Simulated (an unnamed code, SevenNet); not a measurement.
# 1T (CdI2-type) TaS₂: c axis length by level of theory

No measured value is used here. All levels use the undistorted three-atom cell, without the charge-density wave that 1T-TaS₂ has at room temperature and below.

| level (code) | value (Å) |
|---|---|
| SevenNet-0 (SevenNet) | 6.666 |
| SevenNet-l3i5 (SevenNet) | 6.715 |
| LDA (unnamed code) | 5.724 |
| PBE (unnamed code) | 6.831 |
| PBE+SOC (unnamed code) | 6.830 |
| PBEsol (unnamed code) | 5.938 |
| PBEsol+SOC (unnamed code) | 5.940 |
| PBE-D3(BJ) (unnamed code) | 5.787 |
| PBE-D4 (unnamed code) | 5.895 |
| rVV10 (unnamed code) | 5.949 |
| HSE06 (unnamed code) | 6.617 |
| PBE0 (unnamed code) | 6.537 |

Density-functional levels without +SOC have no spin–orbit coupling. LDA, PBE, PBE+SOC, PBEsol, PBEsol+SOC, HSE06, PBE0: the cell comes from a level without a dispersion term, which matters for the spacing of layers, chains or molecules. Cutoffs and k meshes differ between the levels. The unnamed code's density-functional and Hartree–Fock values are scalar-relativistic unless marked +SOC, with PAW data made under PBE.

Machine-learned potentials (SevenNet-0, SevenNet-l3i5) are trained on DFT data, which may include these solids.

The unnamed code is an electronic-structure program.
